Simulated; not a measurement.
Input file for the program: R-CCSD(T)/cc-pVDZ on H2O (SMILES O), a point of a bond scan (R = 0.963 Å).

Input:
```yaml
crystal:
  periodic: [false, false, false]
  atoms:
    - {symbol: O, position_ang: [-0.00055017, 0.11688585, 0.00000000]}
    - {symbol: H, position_ang: [-0.76280643, -0.47114422, 0.00000000]}
    - {symbol: H, position_ang: [0.76720777, -0.46394262, 0.00000000]}
basis:
  gaussian:
    orbitals: cc-pVDZ
    pivot_positions_ang: [[-0.00055017, 0.11688585, 0.00000000], [-0.76280643, -0.47114422, 0.00000000], [0.76720777, -0.46394262, 0.00000000]]
magnetization: {spin_polarized: false}
correlation: {method: ccsd_t, electrons: all}
scf: {lower_state_search: off}
output: {orbitals: {seedname: ./end}}
```

Problem. Give the final energy of this run.

Solution. -76.2431 hartree (reference determinant -76.0264, T1 diagnostic 0.005).
